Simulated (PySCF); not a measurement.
Molecule: `C=CC(=O)O`, C₃H₄O₂.

Molfile (atoms numbered from 1):
```
C3H4O2
     RDKit          3D

  9  8  0  0  0  0  0  0  0  0999 V2000
   -1.4847   -0.4155   -0.3679 C   0  0  0  0  0  0  0  0  0  0  0  0
   -0.4006   -0.3222    0.4037 C   0  0  0  0  0  0  0  0  0  0  0  0
    0.8183    0.3562   -0.0974 C   0  0  0  0  0  0  0  0  0  0  0  0
    0.9426    0.8625   -1.1837 O   0  0  0  0  0  0  0  0  0  0  0  0
    1.7998    0.3463    0.8154 O   0  0  0  0  0  0  0  0  0  0  0  0
   -2.3953   -0.9100   -0.0226 H   0  0  0  0  0  0  0  0  0  0  0  0
   -1.4714    0.0128   -1.3746 H   0  0  0  0  0  0  0  0  0  0  0  0
   -0.3623   -0.7325    1.4159 H   0  0  0  0  0  0  0  0  0  0  0  0
    2.5537    0.8024    0.4113 H   0  0  0  0  0  0  0  0  0  0  0  0
  1  2  2  0
  2  3  1  0
  3  4  2  0
  3  5  1  0
  1  6  1  0
  1  7  1  0
  2  8  1  0
  5  9  1  0
M  END
```

Geometry PBE0-D3(BJ)/def2-SVP throughout; GIAO in PySCF 2.14.0 with density-fitted response routines, gas phase, one conformer, non-relativistic; equivalent atoms averaged; functional PBE0.

Problem. How do the shifts δ (against TMS, H2O at the same level) depend on the basis set? (ppm; last column core-seconds on shared hosts with different chips, so compare them loosely)

Solution. 
```tsv
basis set	functions	C3	C1	C2	O4	O5	H7	H8	H6	H9	core-s
STO-3G	29	115.2	111.6	108.8	395.6	129.7	6.50	6.38	5.83	5.56	1.8
6-31G	53	160.3	133.3	126.0	375.9	187.9	7.38	6.61	6.39	5.10	3.3
pcSseg-0	53	181.2	150.7	141.0	440.7	217.9	7.55	6.56	6.64	4.92	2.9
6-31G*	78	153.6	131.4	122.0	346.7	178.6	6.87	6.11	6.01	5.09	4.4
def2-SVP	90	159.2	135.6	126.7	375.5	195.7	6.93	6.06	6.03	5.06	4.5
cc-pVDZ	90	159.6	135.5	127.7	374.3	196.3	6.93	6.09	6.04	4.89	5
pcSseg-1	105	168.3	144.3	133.8	401.9	213.1	7.05	6.25	6.27	5.64	6.4
aug-cc-pVDZ	151	163.3	135.6	127.1	360.6	192.3	7.22	6.56	6.28	5.62	9.8
6-311+G(2d,p)	159	167.1	141.4	131.9	377.6	201.8	7.09	6.46	6.17	5.40	10
def2-TZVP	179	168.8	142.7	133.3	387.0	207.0	7.09	6.47	6.17	5.43	12
cc-pVTZ	206	167.4	141.5	132.0	387.6	206.7	7.08	6.46	6.17	5.63	15
IGLO-III	215	171.6	146.3	136.6	388.4	207.5	7.11	6.47	6.18	5.66	16
pcSseg-2	236	173.3	147.7	137.6	391.3	208.2	7.12	6.49	6.23	5.84	28
```

Problem. Which nucleus moves most, in ppm?

Solution. O4 (carbonyl oxygen): from 346.7 ppm with 6-31G* to 440.7 ppm with pcSseg-0. The smallest spread is 0.55 ppm, at H8. Proton shifts span only some 12 ppm, so a few tenths of a ppm matter as much there as several ppm in carbon.

Problem. Taking the largest basis, pcSseg-2 (236 functions), as the yardstick, rank the others by their worst heavy-atom deviation.

Solution. IGLO-III 2.9 ppm (215 functions), def2-TZVP 4.9 ppm (179 functions), cc-pVTZ 6.2 ppm (206 functions), pcSseg-1 10.6 ppm (105 functions), 6-311+G(2d,p) 13.7 ppm (159 functions), def2-SVP 15.7 ppm (90 functions), cc-pVDZ 16.9 ppm (90 functions), 6-31G 20.3 ppm (53 functions), aug-cc-pVDZ 30.6 ppm (151 functions), 6-31G* 44.6 ppm (78 functions), pcSseg-0 49.4 ppm (53 functions), STO-3G 78.6 ppm (29 functions).

A small basis that lands close on one nucleus may do so by chance; judge by the trend and by all nuclei.

Hardware used for the timed runs behind this: one thread of Arm Neoverse V1 (where recorded). Some machines were shared with other jobs.
